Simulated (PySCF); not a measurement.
Substituent chemical shifts

Parent skeleton `[cH:1]1[cH:2][cH:3][n:4][cH:5][cH:6]1`; one hydrogen on atom 3 is replaced by X. Hydrogens on one atom are averaged.

Level of theory: GFN2-xTB geometry, NMR shieldings at PBE0/pcSseg-1/GIAO, in PySCF 2.14.0 with density-fitted response routines (one computed conformer, no solvent model, one averaged value for each set of equivalent atoms, relativity neglected).

References, each an isolated molecule treated in the same way: ¹³C (σref 186.93) and ¹H (σref 31.72) against TMS; ¹⁵N (σref 267.73) against NH3.

Parent (X = H): C1 141.4, C2 128.5, C3 156.1, N4 361.9, C5 156.1, C6 128.5, H(C1) 7.93, H(C2) 7.42, H(C5) 9.00 ppm. Effects are Δδ = δ(X) − δ(H), positive for deshielding.

Task: Give Δδ (ppm) for X = SCH3, CH=NMe, CF=CF2, CF3, CHF2, N=CH2, OSiH3, SOCH3, CHO.

Result: 
```tsv
X	SMILES	C1	C2	C3	N4	C5	C6	H(C1)	H(C2)	H(C5)
SCH3	CSc1ccccn1	-0.3	-2.6	+13.2	-25.9	-0.8	-6.4	-0.23	-0.05	-0.30
CH=NMe	C/N=C/c1ccccn1	+0.4	-0.9	+4.4	-0.7	-1.3	+0.8	+0.08	+1.18	-0.05
CF=CF2	FC(F)=C(F)c1ccccn1	+1.2	-5.2	-0.9	-17.1	-0.7	-1.7	+0.14	+0.26	-0.02
CF3	FC(F)(F)c1ccccn1	+1.8	+0.1	-0.3	-9.2	-1.3	+2.6	+0.25	+0.55	+0.06
CHF2	FC(F)c1ccccn1	+1.9	-0.4	+5.4	-9.4	-1.6	+2.0	+0.26	+0.69	-0.06
N=CH2	C=Nc1ccccn1	+1.9	-2.6	+10.2	-35.2	-0.7	-2.5	+0.08	+0.07	-0.22
OSiH3	[SiH3]Oc1ccccn1	+4.1	-11.7	+12.8	-52.3	-2.1	-7.3	+0.03	-0.38	-0.47
SOCH3	C[S@@](=O)c1ccccn1	+2.5	-4.1	+26.7	-14.4	-1.9	-0.3	+0.34	+0.96	-0.14
CHO	O=Cc1ccccn1	+1.4	+0.0	+1.3	+5.0	-0.4	+4.5	+0.27	+0.96	+0.15
```

Task: Which position responds most, and to which substituents?

Result: N4: from -52.3 ppm with OSiH3 to +5.0 ppm with CHO.

Experimental scales use liquid or dissolved standards, which lie at an offset from isolated NH3 (liquid NH3: subtract about 20 ppm). Unscaled 15N shifts of sp2 nitrogen come out 20 to 40 ppm too high even then.

Cost: 9 timed runs behind this (PBE0/pcSseg-1 NMR shielding; inputs of 11 to 17 atoms) took 8 to 36 s of wall time each (median 26 s), on one thread (processor not recorded).
